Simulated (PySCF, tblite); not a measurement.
# HNO: fragmentation of the cation

What do calculations give for the fragmentation of the cation of HNO (`N=O`)?

Computed with tblite 0.8.0 and PySCF 2.14.0 and routines of our own; the level stands in each step. Atoms count from 0.

## 1. The starting structure

3 atoms, charge 0, multiplicity 1; geometry from: start built from the parent or by distance geometry.

## 2. Geometry optimisation with GFN2-xTB

What the job is given:

```
{"job": {"kind": "relax", "xc": "GFN2-xTB", "basis": "xTB"}, "charge": 0, "multiplicity": 1}
N     -0.050000     0.367600    -0.005300
O      0.974600    -0.158700    -0.023000
H     -0.901600    -0.214000     0.003200
```

The run is started by

```sh
OMP_NUM_THREADS=1 python redox_run.py task.json out
```

This one command runs all jobs of the session in turn.

What it wrote:

```text
step      E/eV     max force
  0    -199.92733    4.962
  1    -199.86071    4.949
  2    -200.07173    1.249
  3    -200.08177    0.472
  4    -200.08337    0.129
  5    -200.08403    0.089
  6    -200.08422    0.032
  7    -200.08423    0.005
```

Hardware: 1 thread of Arm Neoverse V1, shared host.

The steps of the relaxation: (the energy doesn't fall at every step)

```csv
step,energy from step 0 (eV),largest force (eV/Å)
0,0.0000,4.9620
1,0.0666,4.9494
2,-0.1444,1.2492
3,-0.1544,0.4725
4,-0.1560,0.1288
5,-0.1567,0.0894
6,-0.1569,0.0322
7,-0.1569,0.0050
```

Close pairs (by a distance rule), those that changed most:

| bond | before (Å) | after (Å) | change (Å) |
| --- | --- | --- | --- |
| N0–O1 | 1.152 | 1.201 | +0.049 |
| N0–H2 | 1.031 | 1.062 | +0.031 |

The next job starts from the end point, and lists it.

## 3. Vibrational analysis with GFN2-xTB

What the job is given:

```
{"job": {"kind": "ir", "xc": "GFN2-xTB", "basis": "xTB"}, "charge": 0, "multiplicity": 1}
N     -0.060323     0.414156    -0.004850
O      0.982241    -0.181909    -0.023267
H     -0.898957    -0.237323     0.003010
```

What it wrote:

```text
mode    cm-1     km/mol
  1    1466.4     30.45
  2    1662.6     64.56
  3    2738.3    102.07
ZPE 35.094  H(298)-E 45.031  G(298)-E -20.712 kJ/mol  S 220.50 J/(mol K)
```

Hardware: 1 thread of Arm Neoverse V1, shared host.

Which atoms move in the most intense modes:

```csv
cm⁻¹,km/mol,atoms
1466,30.4,H2 84 %
1663,64.6,"N0 55 %, O1 45 %"
2738,102.1,H2 94 %
```

## 4. Geometry optimisation at PBE0-D3(BJ)/def2-SVP

What the job is given:

```
{"job": {"xc": "PBE0", "basis": "def2-SVP", "d3": "d3bj", "grid": 1, "kind": "geom"}, "charge": 0, "multiplicity": 1}
N     -0.060323     0.414156    -0.004850
O      0.982241    -0.181909    -0.023267
H     -0.898957    -0.237323     0.003010
```

What it wrote:

```text
step   0  E = -130.22757033  max force = 0.026008
step   1  E = -130.22765351  max force = 0.013285
step   2  E = -130.22851796  max force = 0.002864
step   3  E = -130.22852392  max force = 0.000664
step   4  E = -130.22852448  max force = 0.000095
optimisation converged
```

Run time: 1.5 s. Hardware: 1 thread of Arm Neoverse V1, shared host.

Along the way:

```
step  energy from step 0 (eV)  largest force component (eV/Å)
   0                   0.0000                          1.3374
   1                  -0.0023                          0.6831
   2                  -0.0258                          0.1473
   3                  -0.0259                          0.0341
   4                  -0.0260                          0.0049
```

Close pairs (by a distance rule), those that changed most:

```
 bond  before (Å)  after (Å)  change (Å)
N0–O1       1.201      1.189      -0.012
N0–H2       1.062      1.071      +0.009
```

The end geometry stands in the next job.

```csv
at the end point,value
point group (found at 0.08 Å tolerance),Cs
"rotational constants (GHz, main isotopes)","555.0, 43.631, 40.451"
dipole moment (D),1.69
```

## 5. Harmonic vibrations (HNO): PBE0-D3(BJ)/def2-SVP

What the job is given:

```
{"job": {"xc": "PBE0", "basis": "def2-SVP", "d3": "d3bj", "grid": 2, "kind": "hessian"}, "charge": 0, "multiplicity": 1}
N     -0.055535     0.432270    -0.003881
O      0.958994    -0.186996    -0.028203
H     -0.880497    -0.250349     0.006977
```

What it wrote:

```text
coarse grid: 2768 points
cycle   1  E = -130.1360855546  dE =  2.655e-01  |g| = 6.081e-01  |ddm| = 1.974e+00
cycle   2  E = -129.8668386454  dE =  2.692e-01  |g| = 1.329e+00  |ddm| = 1.174e+00
cycle   3  E = -130.2088662944  dE = -3.420e-01  |g| = 4.192e-02  |ddm| = 8.212e-01
cycle   4  E = -130.2091775384  dE = -3.112e-04  |g| = 1.249e-02  |ddm| = 4.813e-02
cycle   5  E = -130.2092046029  dE = -2.706e-05  |g| = 4.833e-03  |ddm| = 1.322e-02
cycle   6  E = -130.2092094377  dE = -4.835e-06  |g| = 9.891e-04  |ddm| = 4.654e-03
final grid: 27576 points
cycle   7  E = -130.2285119047  dE =  1.311e-05  |g| = 1.192e-02  |ddm| = 1.250e-02
cycle   8  E = -130.2284042751  dE =  1.076e-04  |g| = 2.677e-02  |ddm| = 2.177e-02
cycle   9  E = -130.2285385622  dE = -1.343e-04  |g| = 3.107e-04  |ddm| = 1.530e-02
cycle  10  E = -130.2285385849  dE = -2.268e-08  |g| = 9.130e-05  |ddm| = 4.261e-04
cycle  11  E = -130.2285385865  dE = -1.571e-09  |g| = 2.769e-05  |ddm| = 8.445e-05
cycle  12  E = -130.2285385866  dE = -1.527e-10  |g| = 2.398e-06  |ddm| = 2.303e-05
cycle  13  E = -130.2285385866  dE = -2.530e-12  |g| = 5.542e-07  |ddm| = 4.810e-06
converged SCF energy = -130.2285385866

mode    cm-1
  1    1580.1
  2    1788.8
  3    2862.8
ZPE 37.274  H(298)-E 47.203  G(298)-E -18.554 kJ/mol  S 220.55 J/(mol K)
```

Run time: 2.6 s. Hardware: 1 thread of Arm Neoverse V1, shared host.

Zero-point energy 37.27 kJ/mol (xTB gave 35.09).

## 6. Optimising the geometry with GFN2-xTB

This step treats HNO+ (doublet), labelled `[NH+]=O` (the label fixes atoms and charge, not where charge and spin sit).

What the job is given:

```
{"job": {"kind": "relax", "xc": "GFN2-xTB", "basis": "xTB"}, "charge": 1, "multiplicity": 2}
N     -0.039300     0.426200    -0.009200
O      0.948300    -0.178300    -0.051200
H     -0.863000    -0.258000     0.010200
```

What it wrote:

```text
step      E/eV     max force
  0    -184.47416    5.056
  1    -184.29589   11.833
  2    -184.70903    1.566
  3    -184.77493    1.186
  4    -184.85631    0.441
  5    -184.85786    0.136
  6    -184.85810    0.027
  7    -184.85812    0.008
```

Hardware: 1 thread of Arm Neoverse V1, shared host.

Relaxation path: (the energy doesn't fall at every step)

| step | energy from step 0 (eV) | largest force (eV/Å) |
| --- | --- | --- |
| 0 | 0.0000 | 5.0556 |
| 1 | 0.1783 | 11.8329 |
| 2 | -0.2349 | 1.5664 |
| 3 | -0.3008 | 1.1859 |
| 4 | -0.3821 | 0.4411 |
| 5 | -0.3837 | 0.1361 |
| 6 | -0.3839 | 0.0273 |
| 7 | -0.3840 | 0.0080 |

Distances of close pairs at the start and the end, largest changes first:

```
 bond  before (Å)  after (Å)  change (Å)
N0–O1       1.159      1.116      -0.042
N0–H2       1.071      1.066      -0.005
```

The end geometry stands in the next job.

## 7. Infrared spectrum with GFN2-xTB

What the job is given:

```
{"job": {"kind": "ir", "xc": "GFN2-xTB", "basis": "xTB"}, "charge": 1, "multiplicity": 2}
N     -0.016630     0.285888    -0.011803
O      1.029896    -0.100613    -0.053002
H     -0.967343    -0.195426     0.014592
```

What it wrote:

```text
mode    cm-1     km/mol
  1     927.2    126.45
  2    2053.3     48.17
  3    2665.9    160.45
ZPE 33.773  H(298)-E 43.818  G(298)-E -22.908 kJ/mol  S 223.80 J/(mol K)
```

Hardware: 1 thread of Arm Neoverse V1, shared host.

The strongest bands and the atoms that carry them (share of the mass-weighted mode):

```
cm⁻¹  km/mol             atoms
 927   126.5  H2 79 %, N0 15 %
2053    48.2  N0 49 %, O1 47 %
2666   160.4           H2 91 %
```

## 8. Geometry optimisation at PBE0-D3(BJ)/def2-SVP

This step treats HNO+ (doublet), labelled `[NH+]=O` (the label fixes atoms and charge, not where charge and spin sit).

What the job is given:

```
{"job": {"xc": "PBE0", "basis": "def2-SVP", "d3": "d3bj", "grid": 1, "kind": "geom"}, "charge": 1, "multiplicity": 2}
N     -0.016630     0.285888    -0.011803
O      1.029896    -0.100613    -0.053002
H     -0.967343    -0.195426     0.014592
```

What it wrote:

```text
step   0  E = -129.86163512  max force = 0.019689
step   1  E = -129.86296198  max force = 0.005219
step   2  E = -129.86301431  max force = 0.000491
step   3  E = -129.86301471  max force = 0.000072
optimisation converged
```

Run time: 1.6 s. Hardware: 1 thread of Arm Neoverse V1, shared host.

The steps of the relaxation:

| step | energy from step 0 (eV) | largest force component (eV/Å) |
| --- | --- | --- |
| 0 | 0.0000 | 1.0124 |
| 1 | -0.0361 | 0.2684 |
| 2 | -0.0375 | 0.0252 |
| 3 | -0.0375 | 0.0037 |

Distances of close pairs at the start and the end, largest changes first:

| bond | before (Å) | after (Å) | change (Å) |
| --- | --- | --- | --- |
| N0–H2 | 1.066 | 1.082 | +0.016 |
| N0–O1 | 1.116 | 1.118 | +0.002 |

The end geometry stands in the next job.

```
                         at the end point                  value
  point group (found at 0.08 Å tolerance)                     Cs
rotational constants (GHz, main isotopes)  773.1, 46.402, 43.774
                                     ⟨S²⟩                  0.753
```

## 9. Harmonic vibrations (HNO+ (doublet), [NH+]=O): PBE0-D3(BJ)/def2-SVP

What the job is given:

```
{"job": {"xc": "PBE0", "basis": "def2-SVP", "d3": "d3bj", "grid": 2, "kind": "hessian"}, "charge": 1, "multiplicity": 2}
N     -0.015932     0.333041    -0.011453
O      1.005429    -0.120226    -0.049435
H     -0.943574    -0.222966     0.010675
```

What it wrote:

```text
coarse grid: 2768 points
cycle   1  E = -129.7489801545  dE =  8.088e-01  |g| = 4.589e-01  |ddm| = 1.417e+00
cycle   2  E = -129.4691504459  dE =  2.798e-01  |g| = 1.006e+00  |ddm| = 8.466e-01
cycle   3  E = -129.8389870644  dE = -3.698e-01  |g| = 1.175e-01  |ddm| = 5.657e-01
cycle   4  E = -129.8440204591  dE = -5.033e-03  |g| = 2.379e-02  |ddm| = 8.773e-02
cycle   5  E = -129.8442566258  dE = -2.362e-04  |g| = 3.011e-03  |ddm| = 2.215e-02
cycle   6  E = -129.8442624573  dE = -5.831e-06  |g| = 8.053e-04  |ddm| = 3.237e-03
final grid: 27576 points
cycle   7  E = -129.8629968291  dE =  1.328e-05  |g| = 8.391e-03  |ddm| = 8.222e-03
cycle   8  E = -129.8628610431  dE =  1.358e-04  |g| = 2.118e-02  |ddm| = 1.509e-02
cycle   9  E = -129.8630228817  dE = -1.618e-04  |g| = 2.497e-04  |ddm| = 1.083e-02
cycle  10  E = -129.8630230258  dE = -1.441e-07  |g| = 1.826e-04  |ddm| = 4.802e-04
cycle  11  E = -129.8630231205  dE = -9.469e-08  |g| = 6.245e-05  |ddm| = 5.625e-04
cycle  12  E = -129.8630231353  dE = -1.477e-08  |g| = 3.550e-05  |ddm| = 2.411e-04
cycle  13  E = -129.8630231376  dE = -2.322e-09  |g| = 1.110e-05  |ddm| = 9.121e-05
cycle  14  E = -129.8630231378  dE = -2.547e-10  |g| = 2.649e-06  |ddm| = 3.279e-05
cycle  15  E = -129.8630231378  dE = -9.152e-12  |g| = 2.887e-07  |ddm| = 5.747e-06
converged SCF energy = -129.8630231378

mode    cm-1
  1    1082.4
  2    2183.9
  3    2859.3
ZPE 36.639  H(298)-E 46.625  G(298)-E -20.334 kJ/mol  S 224.58 J/(mol K)
```

Run time: 4.6 s. Hardware: 1 thread of Arm Neoverse V1, shared host.

Zero-point energy 36.64 kJ/mol (xTB gave 33.77).

## 10. Single point (HNO): B3LYP-D3(BJ)/def2-TZVP

Geometry: PBE0-D3(BJ)/def2-SVP.

What the job is given:

```
{"job": {"kind": "sp", "xc": "B3LYP", "basis": "def2-TZVP", "d3": "d3bj", "grid": 2}, "charge": 0, "multiplicity": 1}
N     -0.055535     0.432270    -0.003881
O      0.958994    -0.186996    -0.028203
H     -0.880497    -0.250349     0.006977
```

What it wrote:

```text
coarse grid: 2768 points
cycle   1  E = -130.4567903454  dE =  2.833e-01  |g| = 6.406e-01  |ddm| = 1.515e+00
cycle   2  E = -130.0977720378  dE =  3.590e-01  |g| = 1.535e+00  |ddm| = 1.041e+00
cycle   3  E = -130.5313919132  dE = -4.336e-01  |g| = 5.737e-02  |ddm| = 7.391e-01
cycle   4  E = -130.5319156710  dE = -5.238e-04  |g| = 2.125e-02  |ddm| = 6.447e-02
cycle   5  E = -130.5319913615  dE = -7.569e-05  |g| = 8.681e-03  |ddm| = 2.347e-02
cycle   6  E = -130.5320059341  dE = -1.457e-05  |g| = 1.181e-03  |ddm| = 7.390e-03
cycle   7  E = -130.5320061979  dE = -2.638e-07  |g| = 1.594e-04  |ddm| = 7.864e-04
final grid: 27576 points
cycle   8  E = -130.5309575527  dE = -8.743e-06  |g| = 4.331e-03  |ddm| = 1.077e-02
cycle   9  E = -130.5309428377  dE =  1.471e-05  |g| = 1.010e-02  |ddm| = 6.132e-03
cycle  10  E = -130.5309606971  dE = -1.786e-05  |g| = 7.199e-04  |ddm| = 4.267e-03
cycle  11  E = -130.5309607989  dE = -1.017e-07  |g| = 1.137e-04  |ddm| = 6.524e-04
cycle  12  E = -130.5309608014  dE = -2.504e-09  |g| = 2.242e-05  |ddm| = 9.762e-05
converged SCF energy = -130.5309608014
```

It took 0.51 s on 1 thread of Arm Neoverse V1, shared host.

## 11. Single point (HNO+ (doublet)): B3LYP-D3(BJ)/def2-TZVP

Geometry: PBE0-D3(BJ)/def2-SVP, that of another charge or spin state.

What the job is given:

```
{"job": {"kind": "sp", "xc": "B3LYP", "basis": "def2-TZVP", "d3": "d3bj", "grid": 2}, "charge": 1, "multiplicity": 2}
N     -0.055535     0.432270    -0.003881
O      0.958994    -0.186996    -0.028203
H     -0.880497    -0.250349     0.006977
```

What it wrote:

```text
final grid: 27576 points
cycle   1  E = -130.0879429089  dE =  4.308e-03  |g| = 4.154e-01  |ddm| = 4.834e-01
cycle   2  E = -129.8062825413  dE =  2.817e-01  |g| = 9.493e-01  |ddm| = 5.291e-01
cycle   3  E = -130.1302677140  dE = -3.240e-01  |g| = 1.979e-01  |ddm| = 4.237e-01
cycle   4  E = -130.1453917600  dE = -1.512e-02  |g| = 1.298e-02  |ddm| = 9.039e-02
cycle   5  E = -130.1454829062  dE = -9.115e-05  |g| = 5.883e-03  |ddm| = 1.077e-02
cycle   6  E = -130.1455025983  dE = -1.969e-05  |g| = 2.326e-03  |ddm| = 3.659e-03
cycle   7  E = -130.1455102092  dE = -7.611e-06  |g| = 6.516e-04  |ddm| = 3.400e-03
cycle   8  E = -130.1455119924  dE = -1.783e-06  |g| = 3.602e-04  |ddm| = 1.770e-03
cycle   9  E = -130.1455126585  dE = -6.661e-07  |g| = 1.343e-04  |ddm| = 1.401e-03
cycle  10  E = -130.1455127304  dE = -7.193e-08  |g| = 3.835e-05  |ddm| = 5.117e-04
cycle  11  E = -130.1455127329  dE = -2.442e-09  |g| = 7.765e-06  |ddm| = 8.633e-05
converged SCF energy = -130.1455127329
```

It took 1.2 s on 1 thread of Arm Neoverse V1, shared host.

## 12. Single point (HNO): B3LYP-D3(BJ)/def2-TZVP

Geometry: PBE0-D3(BJ)/def2-SVP, that of another charge or spin state.

What the job is given:

```
{"job": {"kind": "sp", "xc": "B3LYP", "basis": "def2-TZVP", "d3": "d3bj", "grid": 2}, "charge": 0, "multiplicity": 1}
N     -0.015932     0.333041    -0.011453
O      1.005429    -0.120226    -0.049435
H     -0.943574    -0.222966     0.010675
```

What it wrote:

```text
coarse grid: 2768 points
cycle   1  E = -130.4549935640  dE =  4.362e-01  |g| = 5.727e-01  |ddm| = 1.642e+00
cycle   2  E = -130.2306328400  dE =  2.244e-01  |g| = 1.258e+00  |ddm| = 1.106e+00
cycle   3  E = -130.5122852056  dE = -2.817e-01  |g| = 5.577e-02  |ddm| = 7.719e-01
cycle   4  E = -130.5127881002  dE = -5.029e-04  |g| = 1.730e-02  |ddm| = 5.332e-02
cycle   5  E = -130.5128351417  dE = -4.704e-05  |g| = 8.024e-03  |ddm| = 2.549e-02
cycle   6  E = -130.5128484667  dE = -1.333e-05  |g| = 7.830e-04  |ddm| = 9.298e-03
cycle   7  E = -130.5128485881  dE = -1.214e-07  |g| = 1.096e-04  |ddm| = 7.180e-04
final grid: 27576 points
cycle   8  E = -130.5111475443  dE = -8.719e-06  |g| = 3.575e-03  |ddm| = 1.367e-02
cycle   9  E = -130.5111407146  dE =  6.830e-06  |g| = 7.250e-03  |ddm| = 5.252e-03
cycle  10  E = -130.5111496456  dE = -8.931e-06  |g| = 6.719e-04  |ddm| = 3.156e-03
cycle  11  E = -130.5111497338  dE = -8.820e-08  |g| = 7.905e-05  |ddm| = 7.333e-04
cycle  12  E = -130.5111497350  dE = -1.222e-09  |g| = 1.127e-05  |ddm| = 9.363e-05
converged SCF energy = -130.5111497350
```

It took 0.48 s on 1 thread of Arm Neoverse V1, shared host.

## 13. Single point (HNO+ (doublet), [NH+]=O): B3LYP-D3(BJ)/def2-TZVP

Geometry: PBE0-D3(BJ)/def2-SVP.

What the job is given:

```
{"job": {"kind": "sp", "xc": "B3LYP", "basis": "def2-TZVP", "d3": "d3bj", "grid": 2}, "charge": 1, "multiplicity": 2}
N     -0.015932     0.333041    -0.011453
O      1.005429    -0.120226    -0.049435
H     -0.943574    -0.222966     0.010675
```

What it wrote:

```text
final grid: 27576 points
cycle   1  E = -130.1323246179  dE = -2.369e-02  |g| = 2.654e-01  |ddm| = 5.255e-01
cycle   2  E = -130.1253871788  dE =  6.937e-03  |g| = 3.012e-01  |ddm| = 2.883e-01
cycle   3  E = -130.1480289122  dE = -2.264e-02  |g| = 1.646e-01  |ddm| = 1.816e-01
cycle   4  E = -130.1575551339  dE = -9.526e-03  |g| = 4.819e-03  |ddm| = 6.075e-02
cycle   5  E = -130.1575669343  dE = -1.180e-05  |g| = 1.810e-03  |ddm| = 3.918e-03
cycle   6  E = -130.1575686214  dE = -1.687e-06  |g| = 4.263e-04  |ddm| = 1.179e-03
cycle   7  E = -130.1575688740  dE = -2.526e-07  |g| = 1.569e-04  |ddm| = 5.290e-04
cycle   8  E = -130.1575689552  dE = -8.119e-08  |g| = 7.568e-05  |ddm| = 3.552e-04
cycle   9  E = -130.1575689751  dE = -1.986e-08  |g| = 2.073e-05  |ddm| = 2.322e-04
cycle  10  E = -130.1575689760  dE = -8.839e-10  |g| = 1.139e-05  |ddm| = 4.428e-05
converged SCF energy = -130.1575689760
```

It took 1.1 s on 1 thread of Arm Neoverse V1, shared host.

## 14. Relaxing the molecule with GFN2-xTB

This step treats NO+, `N#[O+]`.

What the job is given:

```
{"job": {"kind": "relax", "xc": "GFN2-xTB", "basis": "xTB"}, "charge": 1, "multiplicity": 1}
N     -0.039300     0.426200    -0.009200
O      0.948300    -0.178300    -0.051200
```

What it wrote:

```text
step      E/eV     max force
  0    -170.54314   11.396
  1    -163.90250   90.604
  2    -170.90965    8.602
  3    -171.09501    6.089
  4    -171.22062    2.670
  5    -171.24030    0.468
  6    -171.24099    0.029
  7    -171.24099    0.000
```

Hardware: 1 thread of Arm Neoverse V1, shared host.

The steps of the relaxation: (the energy doesn't fall at every step)

```csv
step,energy from step 0 (eV),largest force (eV/Å)
0,0.0000,11.3960
1,6.6406,90.6039
2,-0.3665,8.6022
3,-0.5519,6.0892
4,-0.6775,2.6702
5,-0.6972,0.4680
6,-0.6979,0.0292
7,-0.6979,0.0000
```

The bond:

```csv
bond,before (Å),after (Å),change (Å)
N0–O1,1.159,1.052,-0.107
```

The final coordinates are the input of the step that follows.

## 15. Infrared spectrum with GFN2-xTB

What the job is given:

```
{"job": {"kind": "ir", "xc": "GFN2-xTB", "basis": "xTB"}, "charge": 1, "multiplicity": 1}
N      0.006153     0.398335    -0.011098
O      0.902819    -0.150525    -0.049283
```

What it wrote:

```text
mode    cm-1     km/mol
  1    2421.5     27.69
ZPE 14.484  H(298)-E 23.160  G(298)-E -35.876 kJ/mol  S 198.01 J/(mol K)
```

Which atoms move in the most intense modes:

| cm⁻¹ | km/mol | atoms |
| --- | --- | --- |
| 2422 | 27.7 | N0 53 %, O1 47 % |

## 16. Relaxing the molecule at PBE0-D3(BJ)/def2-SVP

This step treats NO+, `N#[O+]`.

What the job is given:

```
{"job": {"xc": "PBE0", "basis": "def2-SVP", "d3": "d3bj", "grid": 1, "kind": "geom"}, "charge": 1, "multiplicity": 1}
N      0.006153     0.398335    -0.011098
O      0.902819    -0.150525    -0.049283
```

What it wrote:

```text
step   0  E = -129.29559045  max force = 0.024735
step   1  E = -129.29579790  max force = 0.004169
step   2  E = -129.29580414  max force = 0.000163
optimisation converged
```

Run time: 0.51 s. Hardware: 1 thread of Arm Neoverse V1, shared host.

Relaxation path:

| step | energy from step 0 (eV) | largest force component (eV/Å) |
| --- | --- | --- |
| 0 | 0.0000 | 1.2719 |
| 1 | -0.0056 | 0.2144 |
| 2 | -0.0058 | 0.0084 |

The bond:

```
 bond  before (Å)  after (Å)  change (Å)
N0–O1       1.052      1.060      +0.008
```

The end geometry stands in the next job.

```
                         at the end point           value
  point group (found at 0.08 Å tolerance)           Cinfv
rotational constants (GHz, main isotopes)  60.247, 60.247
```

## 17. Harmonic vibrations (NO+): PBE0-D3(BJ)/def2-SVP

What the job is given:

```
{"job": {"xc": "PBE0", "basis": "def2-SVP", "d3": "d3bj", "grid": 2, "kind": "hessian"}, "charge": 1, "multiplicity": 1}
N      0.002530     0.399889    -0.007707
O      0.906262    -0.152135    -0.052688
```

What it wrote:

```text
coarse grid: 2152 points
cycle   1  E = -129.1995514908  dE =  8.459e-01  |g| = 5.905e-01  |ddm| = 1.823e+00
cycle   2  E = -129.0282121127  dE =  1.713e-01  |g| = 1.192e+00  |ddm| = 1.029e+00
cycle   3  E = -129.2665371267  dE = -2.383e-01  |g| = 2.337e-01  |ddm| = 6.759e-01
cycle   4  E = -129.2758404908  dE = -9.303e-03  |g| = 3.487e-03  |ddm| = 1.280e-01
cycle   5  E = -129.2758426493  dE = -2.158e-06  |g| = 8.745e-04  |ddm| = 4.016e-03
final grid: 22200 points
cycle   6  E = -129.2957787676  dE =  2.270e-05  |g| = 1.320e-02  |ddm| = 1.122e-02
cycle   7  E = -129.2956149111  dE =  1.639e-04  |g| = 3.354e-02  |ddm| = 2.253e-02
cycle   8  E = -129.2958085850  dE = -1.937e-04  |g| = 1.032e-04  |ddm| = 1.632e-02
cycle   9  E = -129.2958085872  dE = -2.223e-09  |g| = 1.242e-05  |ddm| = 9.873e-05
cycle  10  E = -129.2958085873  dE = -3.587e-11  |g| = 1.350e-06  |ddm| = 1.295e-05
converged SCF energy = -129.2958085873

mode    cm-1
  1    2583.5
ZPE 15.453  H(298)-E 24.129  G(298)-E -34.944 kJ/mol  S 198.13 J/(mol K)
```

It took 1.3 s on 1 thread of Arm Neoverse V1, shared host.

Zero-point energy 15.45 kJ/mol (xTB gave 14.48).

## 18. Single point (NO+): B3LYP-D3(BJ)/def2-TZVP

Geometry: PBE0-D3(BJ)/def2-SVP.

What the job is given:

```
{"job": {"kind": "sp", "xc": "B3LYP", "basis": "def2-TZVP", "d3": "d3bj", "grid": 2}, "charge": 1, "multiplicity": 1}
N      0.002530     0.399889    -0.007707
O      0.906262    -0.152135    -0.052688
```

What it wrote:

```text
coarse grid: 2152 points
cycle   1  E = -129.5144381610  dE =  8.635e-01  |g| = 6.025e-01  |ddm| = 1.418e+00
cycle   2  E = -129.2729227588  dE =  2.415e-01  |g| = 1.405e+00  |ddm| = 8.394e-01
cycle   3  E = -129.5851948098  dE = -3.123e-01  |g| = 2.324e-01  |ddm| = 5.280e-01
cycle   4  E = -129.5933254110  dE = -8.131e-03  |g| = 1.342e-02  |ddm| = 9.498e-02
cycle   5  E = -129.5933519957  dE = -2.658e-05  |g| = 1.961e-03  |ddm| = 7.001e-03
cycle   6  E = -129.5933525878  dE = -5.921e-07  |g| = 2.090e-04  |ddm| = 1.224e-03
final grid: 22200 points
cycle   7  E = -129.5927968674  dE = -1.358e-06  |g| = 4.470e-03  |ddm| = 6.398e-03
cycle   8  E = -129.5927763350  dE =  2.053e-05  |g| = 1.206e-02  |ddm| = 5.681e-03
cycle   9  E = -129.5927999888  dE = -2.365e-05  |g| = 2.392e-04  |ddm| = 4.197e-03
cycle  10  E = -129.5927999970  dE = -8.260e-09  |g| = 5.074e-05  |ddm| = 1.004e-04
converged SCF energy = -129.5927999970
```

It took 0.33 s on 1 thread of Arm Neoverse V1, shared host.

[end of part 1 of 3]
